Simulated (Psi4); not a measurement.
# NO (SMILES [N]=O) at UCCSD/cc-pVQZ-DK (sfX2C, sweep point 3)

What is the vertical doublet–quartet gap of NO at UCCSD/cc-pVQZ-DK (sfX2C, sweep point 3)? Input form: a Python script.

The calculation is run with Psi4 1.11.

## (1) The molecule

NO: 2 atoms, total charge 0, spin state doublet. As SMILES, `[N]=O`. The coordinates come from a GFN2-xTB relaxation.

Bond lengths: N1–O2 1.155 Å.

## (2) A single-point energy at UCCSD/cc-pVQZ-DK (sfX2C, sweep point 3)

job.py reads:

```python
import psi4

psi4.set_memory('1600 MB')
psi4.set_num_threads(1)
psi4.core.set_output_file('no.out', False)

molecule = psi4.geometry("""
0 2
N     -0.490230     0.179450    -0.247330
O      0.490230    -0.179450     0.247330
symmetry c1
""")

psi4.set_options({
    'reference': 'uhf',
    'puream': True,
    'scf_type': 'pk',
    'num_frozen_docc': 2,
    'maxiter': 150,
    'relativistic': 'x2c',
})

result, w = psi4.energy("ccsd/cc-pVQZ-DK", return_wfn=True)
print(f'total energy {result:.8f} hartree = {result * 27.211386:.5f} eV')
```

The run is started by

```sh
python job.py
```

no.out:

```text
[...]
  Running in c1 symmetry.
[...]
  Nuclear repulsion =   25.649631851368536
[...]
  Multiplicity = 2
[...]
  Nalpha       = 8
  Nbeta        = 7
[...]
    Number of basis functions: 110
[...]
    WARNING: The X2C and Dirac Hamiltonians have substatially different eigenvalues!
             This is probably caused by the recontraction of the basis set.
[...]
   @UHF iter   1:  -129.36112186046978   -7.70406e-01   2.11434e-03 ADIIS/DIIS
[...]
   @UHF iter  19:  -129.38669488307889   -2.41585e-12   6.10359e-09 DIIS
[...]
   @S^2 Observed:                8.104719759E-01
[...]
    Orbital Energies [Eh]
    ---------------------
    Alpha Occupied:
       1A    -20.712417     2A    -15.742530     3A     -1.608644
       4A     -0.971919     5A     -0.787098     6A     -0.698127
       7A     -0.641240     8A     -0.428950
    Alpha Virtual:
       9A      0.084281    10A      0.280131    11A      0.426178
      12A      0.428335    13A      0.443401    14A      0.511851
      15A      0.589952    16A      0.624459    17A      0.724645
      18A      0.832755    19A      0.832933    20A      1.010635
      21A      1.064985    22A      1.082813    23A      1.336788
      24A      1.337817    25A      1.344498    26A      1.643924
[...]
  @UHF Final Energy:  -129.38669488307889
   => Energetics <=
    Nuclear Repulsion Energy =             25.6496318513685360
    One-Electron Energy =                -227.6773869601436218
    Two-Electron Energy =                  72.6410602256962079
    Total Energy =                       -129.3866948830788886
  UHF NO Occupations:
  HONO-2 :    6  A 1.9964195
  HONO-1 :    7  A 1.9758035
[...]
 Multipole Moments:
 ------------------------------------------------------------------------------------
     Multipole            Electronic (a.u.)      Nuclear  (a.u.)        Total (a.u.)
 ------------------------------------------------------------------------------------
 L = 1.  Multiply by 2.5417464519 to convert [e a0] to [Debye]
 Dipole X            :         -0.0000000            0.0000000           -0.0000000
 Dipole Y            :          0.0000000           -0.0000000            0.0000000
 Dipole Z            :         -0.1049221            0.0043806           -0.1005414
 Magnitude           :                                                    0.1005414
[...]
      * MP2 total energy                      = -129.811063624066009
[...]
      * CCSD total energy                     = -129.815084910215973
```

The script printed:

```text
total energy -129.81508491 hartree = -3532.44838 eV
```

Wall time 47 s (1 thread of AMD EPYC 9R45 (Zen 5), shared host); peak memory 1.4 GiB.

## (3) The quartet, same level

no.py reads:

```python
import psi4

psi4.set_memory(1600000000)
psi4.set_num_threads(1)
psi4.core.set_output_file('no.out', False)

m = psi4.geometry("""
0 4
N     -0.490230     0.179450    -0.247330
O      0.490230    -0.179450     0.247330
symmetry c1
""")

psi4.set_options({
    'reference': 'uhf',
    'puream': True,
    'scf_type': 'pk',
    'num_frozen_docc': 2,
    'maxiter': 150,
    'relativistic': 'x2c',
})

result = psi4.energy("ccsd/cc-pVQZ-DK")
print(f'total energy {result:.8f} hartree = {result * 27.211386:.5f} eV')
```

The run is started by

```sh
python no.py
```

no.out:

```text
[...]
  Running in c1 symmetry.
[...]
  Nuclear repulsion =   25.649631851368536
[...]
  Multiplicity = 4
[...]
  Nalpha       = 9
  Nbeta        = 6
[...]
    Number of basis functions: 110
[...]
    WARNING: The X2C and Dirac Hamiltonians have substatially different eigenvalues!
             This is probably caused by the recontraction of the basis set.
[...]
   @UHF iter   1:  -129.14577204717688   -5.55056e-01   2.72210e-03 ADIIS/DIIS
[...]
   @UHF iter  13:  -129.20263414633010   -1.93268e-12   3.19036e-09 DIIS
[...]
   @S^2 Observed:                3.785468748E+00
[...]
    Orbital Energies [Eh]
    ---------------------
    Alpha Occupied:
       1A    -20.673837     2A    -15.759627     3A     -1.619962
       4A     -1.087452     5A     -0.784842     6A     -0.784842
       7A     -0.772533     8A     -0.450012     9A     -0.450012
    Alpha Virtual:
      10A      0.275266    11A      0.380727    12A      0.416365
      13A      0.416365    14A      0.528182    15A      0.603592
      16A      0.603592    17A      0.680682    18A      0.827969
      19A      0.827969    20A      1.026898    21A      1.032411
      22A      1.032411    23A      1.309023    24A      1.344924
      25A      1.344924    26A      1.651613    27A      1.661995
[...]
  @UHF Final Energy:  -129.20263414633010
   => Energetics <=
    Nuclear Repulsion Energy =             25.6496318513685360
    One-Electron Energy =                -227.7033219479986883
    Two-Electron Energy =                  72.8510559503000650
    Total Energy =                       -129.2026341463300980
  UHF NO Occupations:
  HONO-2 :    7  A 1.0000000
  HONO-1 :    8  A 1.0000000
[...]
 Multipole Moments:
 ------------------------------------------------------------------------------------
     Multipole            Electronic (a.u.)      Nuclear  (a.u.)        Total (a.u.)
 ------------------------------------------------------------------------------------
 L = 1.  Multiply by 2.5417464519 to convert [e a0] to [Debye]
 Dipole X            :         -0.0000000            0.0000000           -0.0000000
 Dipole Y            :         -0.0000000           -0.0000000           -0.0000000
 Dipole Z            :         -0.6943886            0.0043806           -0.6900080
 Magnitude           :                                                    0.6900080
[...]
      * MP2 total energy                      = -129.576859566405830
[...]
      * CCSD total energy                     = -129.587587001471434
```

Standard output:

```text
total energy -129.58758700 hartree = -3526.25785 eV
```

Run time: 46 s. Hardware: 1 thread of AMD EPYC 9R45 (Zen 5), shared host; peak memory 1.3 GiB.

## (4) Results

At UCCSD/cc-pVQZ-DK (sfX2C, sweep point 3), 2 core orbitals frozen:

| quantity | value |
| --- | --- |
| doublet: total energy | -129.81508 Eh |
| doublet: HOMO energy (Hartree–Fock orbitals) (highest over α and β) | -11.67 eV |
| doublet: LUMO energy (Hartree–Fock orbitals) (lowest over α and β) | 2.29 eV |
| doublet: correlation energy (2 core orbitals frozen) | -428.4 mEh |
| doublet: ⟨S²⟩ of the reference determinant | 0.810 |
| doublet: T1 diagnostic | 0.046 |
| quartet: total energy | -129.58759 Eh |
| quartet: HOMO energy (Hartree–Fock orbitals) (highest over α and β) | -12.25 eV |
| quartet: LUMO energy (Hartree–Fock orbitals) (lowest over α and β) | -2.26 eV |
| quartet: correlation energy (2 core orbitals frozen) | -385.0 mEh |
| quartet: ⟨S²⟩ of the reference determinant | 3.785 |
| quartet: T1 diagnostic | 0.045 |
| vertical energy of the quartet above the doublet | 6.191 eV |

In words: At this shape the quartet lies 6.19 eV (597 kJ/mol) above the doublet. The T1 diagnostic (doublet) of 0.046 is above the customary mark for such species, so a single reference may not serve.
